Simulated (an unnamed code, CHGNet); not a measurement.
For HgI (I4/mmm, No. 139), the machine-learned potential CHGNet 0.3.0 (trained on PBE and PBE+U data) gives:

equilibrium lattice constant a: 5.348 Å
lattice parameter c: 12.304 Å

Problem. What does LDA (unnamed code, plane waves, PAW) give for the same quantities?

Solution. 
- lattice constant a: 4.698 Å (drops by 12 %)
- lattice parameter c: 11.570 Å (falls by 6.0 %)

Changes are worked out from the printed values.

Unless a cell is named, each level is at its own relaxed cell (CHGNet 0.3.0 43.99, LDA 31.92 Å³/atom).

Levels without +SOC leave out spin–orbit coupling, which shifts energies and cells of such heavy elements.

The unnamed code's density-functional and Hartree–Fock values are scalar-relativistic unless marked +SOC, with PAW data made under PBE.
